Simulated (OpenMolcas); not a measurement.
**BOF (fluoro(oxo)borane): a chain of runs**

Wanted: the energy (HF/ANO-XS-MB), then the energy (CASSCF(4,4)/ANO-XS-VDZ), then a single-point energy (CASPT2(4,4)/ANO-XS-VDZ) of BOF (fluoro(oxo)borane). 

Program for the calculation: OpenMolcas 26.06.

## 1. Starting point

The species is BOF (3 atoms), meant as a singlet with charge 0. SMILES: `O=BF`. The shape is that of a PBE0-D4/def2-TZVP optimisation.

Bond lengths: O1–B2 1.206 Å, B2–F3 1.282 Å. Angles: O1–B2–F3 180.0°.

## 2. The energy at HF/ANO-XS-MB (DKH2) (run 1)

step1.inp

```
&GATEWAY
  Coord
  3
  angstrom
  O        0.983100      -0.565100       0.479900
  B        0.020300      -0.011600       0.009900
  F       -1.003400       0.576800      -0.489800
  Basis=ANO-XS-MB
  Group=NoSym

&SEWARD
  Relativistic=R02E00

&SCF
  PrOrbitals=0
```

Launch:

```sh
$ export MOLCAS_MEM=1860
$ pymolcas step1.inp > step1.log
```

The program printed:

```text
--- Start Module: gateway ---
[...]
--- Stop Module: gateway /rc=_RC_ALL_IS_WELL_ ---
--- Start Module: seward ---
[...]
      Basis functions           15
--- Stop Module: seward /rc=_RC_ALL_IS_WELL_ ---
--- Start Module: scf ---
[...]
       Convergence after   9 Iterations
[...]
::    Total SCF energy                               -198.9603690464
[...]
      Total spin, S                                     0.0000000000
[...]
      Total electronic charge=   22.000000
      Total            charge=   -0.000000
[...]
      Dipole Moment (debye):
      Origin of the operator (angstrom)=   -0.0677    0.0390   -0.0331
                   X= -1.6508E+00               Y=  9.4924E-01               Z= -8.0591E-01           Total=  2.0678E+00
      Quadrupole Moment (debye*angstrom):
[...]
--- Stop Module: scf /rc=_RC_ALL_IS_WELL_ ---
[...]
```

Run time: 1.6 s. Hardware: 1 thread of Arm Neoverse V1, shared host; peak memory 0.37 GiB.

## 3. A single-point energy at CASSCF(4,4)/ANO-XS-VDZ (DKH2) (run 2)

step2.input

```
&GATEWAY
Coord
3
angstrom
O        0.983100      -0.565100       0.479900
B        0.020300      -0.011600       0.009900
F       -1.003400       0.576800      -0.489800
Basis=ANO-XS-MB
Group=NoSym
&SEWARD
Relativistic=R02E00
&RASSCF
FileOrb=$CurrDir/step1.ScfOrb
Spin=1
Nactel=4 0 0
Inactive=9
Ras2=4
OrbListing=Nothing
>>> COPY $Project.RunFile RUNFIL1
>>> COPY $Project.RasOrb INPORB
&GATEWAY
Coord
3
angstrom
O        0.983100      -0.565100       0.479900
B        0.020300      -0.011600       0.009900
F       -1.003400       0.576800      -0.489800
Basis=ANO-XS-VDZ
Group=NoSym
&SEWARD
Relativistic=R02E00
>>> COPY $Project.RunFile RUNFIL2
&EXPBAS
&RASSCF
FileOrb=$Project.ExpOrb
Spin=1
Nactel=4 0 0
Inactive=9
Ras2=4
OrbListing=Nothing
OrbAppear=Compact
```

Launch:

```sh
$ export MOLCAS_MEM=1860
$ pymolcas step2.input > step2.log
```

The program printed:

```text
--- Start Module: gateway ---
[...]
--- Stop Module: gateway /rc=_RC_ALL_IS_WELL_ ---
[...]
      Basis functions           15
[...]
      Number of active orbitals                  4
[...]
      Spin quantum number                      0.0
[...]
      Active orbitals                            4
[...]
      Number of CSFs                            20
[...]
      Number of root(s) required                 1
[...]
      Convergence after 10 iterations
[...]
      printout of CI-coefficients larger than  0.05 for root  1
      energy=    -199.007861
      conf/sym  1111     Coeff  Weight
             1  2200  -0.97838 0.95722
             6  2020   0.10008 0.01002
            10  udud  -0.09017 0.00813
            14  0202   0.10008 0.01002
            15  uudd  -0.10825 0.01172
      Natural orbitals and occupation numbers for root  1
      sym 1:   1.956083   1.956083   0.043917   0.043917
      ************************************************************************************************************************
      *                                                    Final results                                                     *
[...]
::    RASSCF root number  1 Total energy:   -199.00786128
[...]
      Basis functions           27
[...]
--- Start Module: expbas ---
[...]
--- Stop Module: expbas /rc=_RC_ALL_IS_WELL_ ---
--- Start Module: rasscf ---
[...]
      Convergence after 13 iterations
[...]
      Natural orbitals and occupation numbers for root  1
      sym 1:   1.958342   1.958342   0.041658   0.041658
      ************************************************************************************************************************
      *                                                    Final results                                                     *
[...]
::    RASSCF root number  1 Total energy:   -199.20622789
[...]
      Total electronic charge=   22.000000
      Total            charge=   -0.000000
[...]
      Dipole Moment (debye):
      Origin of the operator (angstrom)=   -0.0677    0.0390   -0.0331
                   X= -1.0854E+00               Y=  6.2403E-01               Z= -5.2985E-01           Total=  1.3595E+00
      Quadrupole Moment (debye*angstrom):
[...]
--- Stop Module: rasscf /rc=_RC_ALL_IS_WELL_ ---
[...]
```

It took 3.6 s on 1 thread of Arm Neoverse V1, shared host; peak memory 0.37 GiB.

## 4. A single-point energy at CASPT2(4,4)/ANO-XS-VDZ (DKH2, ipea shift 0.25 Eh, pt2 variant SS) (run 3)

step3.inp

```
>>> EXPORT MOLCAS_PRINT=2
&gateway
coord
3
angstrom
O        0.983100      -0.565100       0.479900
B        0.020300      -0.011600       0.009900
F       -1.003400       0.576800      -0.489800
basis = ANO-XS-VDZ
group = NoSym
&seward
relativistic = R02E00
&rasscf
fileorb = $CurrDir/step2.RasOrb
spin = 1
nactel = 4 0 0
inactive = 9
ras2 = 4
orblisting = Nothing
orbappear = Compact
&caspt2
imaginary = 0.2
```

Launch:

```sh
$ export MOLCAS_MEM=1860
$ pymolcas step3.inp > step3.log
```

The program printed:

```text
--- Start Module: gateway ---
[...]
--- Stop Module: gateway /rc=_RC_ALL_IS_WELL_ ---
[...]
      Basis functions           27
[...]
--- Start Module: rasscf ---
[...]
      Number of active orbitals                  4
[...]
      Spin quantum number                      0.0
[...]
      Active orbitals                            4
[...]
      Number of CSFs                            20
[...]
      Number of root(s) required                 1
[...]
      Convergence after  8 iterations
[...]
      printout of CI-coefficients larger than  0.05 for root  1
      energy=    -199.206250
      conf/sym  1111     Coeff  Weight
             1  2200  -0.97950 0.95942
             6  2020   0.10425 0.01087
            10  udud  -0.09134 0.00834
            14  0202   0.10425 0.01087
            15  uudd  -0.09601 0.00922
      Natural orbitals and occupation numbers for root  1
      sym 1:   1.958739   1.958739   0.041261   0.041261
      ************************************************************************************************************************
      *                                                    Final results                                                     *
[...]
::    RASSCF root number  1 Total energy:   -199.20624984
[...]
      Total electronic charge=   22.000000
      Total            charge=   -0.000000
[...]
      Dipole Moment (debye):
      Origin of the operator (angstrom)=   -0.0677    0.0390   -0.0331
                   X= -1.0911E+00               Y=  6.2732E-01               Z= -5.3264E-01           Total=  1.3666E+00
      Quadrupole Moment (debye*angstrom):
[...]
--- Stop Module: rasscf /rc=_RC_ALL_IS_WELL_ ---
--- Start Module: caspt2 ---
[...]
      E2 (Variational):          -0.2187131245
      Total energy:            -199.4249629662
[...]
      Reference weight:           0.94127
[...]
::    CASPT2 Root  1     Total energy:   -199.42496297
[...]
--- Stop Module: caspt2 /rc=_RC_ALL_IS_WELL_ ---
[...]
```

Run time: 1.9 s. Hardware: 1 thread of Arm Neoverse V1, shared host; peak memory 0.37 GiB.

## 5. Outcome

```
                                                     quantity          value
                            run 1, HF/ANO-XS-MB: total energy  -198.96037 Eh
                           run 1, HF/ANO-XS-MB: dipole moment         2.07 D
                             run 1, HF/ANO-XS-MB: HOMO energy      -16.22 eV
                             run 1, HF/ANO-XS-MB: LUMO energy        3.57 eV
                           run 1, HF/ANO-XS-MB: HOMO–LUMO gap       19.79 eV
                  run 2, CASSCF(4,4)/ANO-XS-VDZ: total energy  -199.20623 Eh
run 2, CASSCF(4,4)/ANO-XS-VDZ: dipole moment (CASSCF density)         1.36 D
                  run 3, CASPT2(4,4)/ANO-XS-VDZ: total energy  -199.42496 Eh
run 3, CASPT2(4,4)/ANO-XS-VDZ: dipole moment (CASSCF density)         1.37 D
```

**Reading.** Mulliken charges (run 3, CASPT2(4,4)/ANO-XS-VDZ) of the CASSCF density run from -0.29 on F3 to +0.54 on B2; they depend strongly on the basis.
